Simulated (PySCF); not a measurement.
# PO (Phosphorus monoxide) at UB3LYP/cc-pVTZ

What is the vertical ionisation energy of PO (Phosphorus monoxide) at UB3LYP/cc-pVTZ? Input form: a Python script.

Program for the calculation: PySCF 2.14.0.

4 further runs of the same task are left out: 4 set aside as unsound or not needed.

## Step 1: Starting point

PO: 2 atoms, total charge 0, spin state doublet. SMILES: `O=[P]`. The coordinates come from a PBE0-D4/def2-TZVP relaxation.

Bond lengths: O1–P2 1.474 Å.

## Step 2: The energy at UB3LYP/cc-pVTZ

Contents of calc.py:

```python
# Phosphorus monoxide
from pyscf import gto, dft

mol = gto.M(
    atom=[
    ('O', (0.000000, -0.000000, -0.009450)),
    ('P', (-0.000000, 0.000000, 1.464540)),
],
    verbose=3,
    spin=1,
    max_memory=1860,
    basis='cc-pvtz',
)

calc0 = dft.UKS(mol, xc='b3lyp')
calc0.grids.level = 5
calc0.conv_tol = 1e-10
calc0.kernel()
if not calc0.converged:
    calc0 = calc0.newton().run(calc0.mo_coeff, calc0.mo_occ)

energy = calc0.e_tot
print('Final energy', energy)
```

Run with:

```bash
$ OMP_NUM_THREADS=1 python calc.py
```

The log of the run:

```text
converged SCF energy = -416.601452151822  <S^2> = 0.75434448  2S+1 = 2.0043398
Final energy -416.601452151822
```

It took 6.9 s on 1 thread of Arm Neoverse V2, shared host; peak memory 0.31 GiB.

## Step 3: The singlet cation

Contents of calc.py:

```python
from pyscf import gto, dft

mol = gto.M(
    atom='O 0.000000 -0.000000 -0.009450; P -0.000000 0.000000 1.464540',
    basis='cc-pvtz',
    verbose=3,
    max_memory=1860,
    charge=1,
    spin=0,
)

mf = dft.RKS(mol)
mf.xc = 'b3lyp'
mf.conv_tol = 1e-10
mf.grids.level = 5
mf.kernel()
if not mf.converged:
    mf = mf.newton().run(mf.mo_coeff, mf.mo_occ)

e_final = mf.e_tot
print('E = %.10f Eh' % e_final)
```

Run with:

```bash
$ OMP_NUM_THREADS=1 python calc.py
```

The log of the run:

```text
converged SCF energy = -416.285884615122
E = -416.2858846151 Eh
```

It took 3.9 s on 1 thread of Arm Neoverse V2, shared host; peak memory 0.3 GiB.

## Step 4: Outcome

Level: UB3LYP/cc-pVTZ.

| quantity | value |
| --- | --- |
| doublet PO: total energy | -416.60145 Eh |
| doublet PO: dipole moment | 2.01 D |
| doublet PO: HOMO energy (highest over α and β) | -5.45 eV |
| doublet PO: LUMO energy (lowest over α and β) | -3.46 eV |
| doublet PO: ⟨S²⟩ | 0.754 |
| singlet cation: total energy | -416.28588 Eh |
| singlet cation: HOMO energy | -19.24 eV |
| singlet cation: LUMO energy | -11.72 eV |
| singlet cation: HOMO–LUMO gap | 7.52 eV |
| vertical ionisation energy (to the singlet cation) | 8.587 eV |

**Reading.** Removing an electron at fixed nuclei costs 8.59 eV (198 kcal/mol). 
